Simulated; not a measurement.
System: BCl$_{3}$, charge 0, multiplicity 3. 
Structure (B3LYP-D3(BJ)/def2-TZVP minimum search):
```xyz
4

B      0.5880     0.2873     0.1186
Cl     1.3930    -0.9110    -0.8878
Cl    -0.6200    -0.3488     1.4641
Cl    -0.9459     1.1753    -0.6112
```
Charge 0, spin multiplicity 3.

Basis-set convergence of Hartree-Fock and CCSD(T) correlation energies (hartree) with the program. Correlated levels leave the core frozen; radicals and triplets are spin-unrestricted; no spin-orbit term is included. Non-relativistic.

| basis | functions | E(HF) | E(corr, CCSD(T)) |
|---|---|---|---|
| cc-pV(D+d)Z | 83 | -1403.15401 | -0.54010 |
| cc-pV(T+d)Z | 147 | (withheld) | (withheld) |

**Question.** What belongs in the gaps?

**Answer.** 
- cc-pV(T+d)Z, E(HF): -1403.20443
- cc-pV(T+d)Z, E(corr, CCSD(T)): -0.72840
